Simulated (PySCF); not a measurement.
Molecule: `CC(C)C(N)=O`, C₄H₉NO.

Geometry:
| atom | x (Å) | y (Å) | z (Å) |
| --- | --- | --- | --- |
| C1 | -0.785 | -1.291 | 0.242 |
| C2 | -0.096 | 0.011 | -0.172 |
| C3 | -1.101 | 1.102 | -0.503 |
| C4 | 0.821 | 0.467 | 0.961 |
| N5 | 2.058 | -0.099 | 0.960 |
| O6 | 0.463 | 1.244 | 1.822 |
| H7 | -1.406 | -1.125 | 1.136 |
| H8 | -1.438 | -1.660 | -0.563 |
| H9 | -0.057 | -2.082 | 0.481 |
| H10 | 0.528 | -0.193 | -1.061 |
| H11 | -1.797 | 0.767 | -1.287 |
| H12 | -0.602 | 2.018 | -0.851 |
| H13 | -1.676 | 1.364 | 0.396 |
| H14 | 2.691 | 0.125 | 1.716 |
| H15 | 2.364 | -0.725 | 0.230 |

Geometry PBE0-D3(BJ)/def2-SVP throughout; GIAO in PySCF 2.14, gas phase, one conformer, non-relativistic; equivalent atoms averaged; basis pcSseg-1.

(1) How do the shifts δ (against TMS, NH3, H2O at the same level) depend on the functional? (ppm; last column core-seconds on shared hosts with different chips, so compare them loosely; the GGAs took longer than the global hybrids here, which isn't the general rule, and the cause wasn't traced)

(2) Which nucleus moves most, in ppm?

## Answers

(1) 
```csv
functional,kind,C4,C2,C1/C3,N5,O6,H14,H15,H10,H7/H8/H9/H11/H12/H13,core-s
HF,Hartree–Fock,182.9,32.1,19.7,98.6,395.7,4.47,4.42,1.42,1.16,5.2
LDA,LDA,178.4,37.9,21.7,125.9,429.0,4.14,4.52,2.04,1.05,15
PBE,GGA,172.1,37.3,22.2,117.0,410.7,4.09,4.46,1.96,1.07,20
BLYP,GGA,173.8,38.7,23.0,117.7,413.8,4.06,4.39,1.93,1.10,20
BP86,GGA,172.5,37.5,22.3,115.7,406.8,4.10,4.44,1.94,1.09,21
OPBE,GGA,164.1,35.3,21.2,110.3,393.1,4.17,4.58,1.95,1.07,21
KT2,GGA,164.4,36.4,22.0,109.3,380.6,4.09,4.37,1.93,1.08,23
KT3,GGA,161.8,36.3,22.0,107.0,378.2,4.12,4.43,1.91,1.08,23
B97-D,GGA,168.4,37.2,22.4,111.5,393.1,4.12,4.46,1.92,1.11,22
B3LYP,global hybrid,177.6,37.5,22.1,114.5,416.9,4.19,4.39,1.80,1.10,14
PBE0,global hybrid,176.8,36.3,21.4,112.8,410.9,4.21,4.47,1.74,1.10,16
mPW1PW91,global hybrid,176.8,36.0,21.3,112.2,413.5,4.24,4.45,1.77,1.09,13
WP04,global hybrid,177.7,39.4,22.3,108.2,401.5,4.36,4.56,1.74,1.10,10
B97-2,global hybrid,173.2,35.9,21.5,109.5,401.5,4.23,4.45,1.78,1.10,10
BHandHLYP,global hybrid,181.6,35.7,21.1,109.4,415.5,4.33,4.40,1.64,1.12,9.8
CAM-B3LYP,range-separated hybrid,181.7,36.7,21.3,114.4,422.0,4.23,4.36,1.72,1.10,13
wB97X-D,range-separated hybrid,178.6,36.0,21.3,110.8,410.7,4.26,4.41,1.70,1.09,13
LC-wPBE,range-separated hybrid,182.9,34.7,20.1,109.9,417.8,4.23,4.37,1.65,1.07,19
```

(2) O6 (amide-type carbonyl oxygen): from 378.2 ppm with KT3 to 429.0 ppm with LDA. The smallest spread is 0.10 ppm, at H7/H8/H9/H11/H12/H13. Proton shifts span only some 12 ppm, so a few tenths of a ppm matter as much there as several ppm in carbon.

Hardware for the timed runs behind this: one thread of Arm Neoverse V2 (where recorded). Some machines were shared with other jobs.
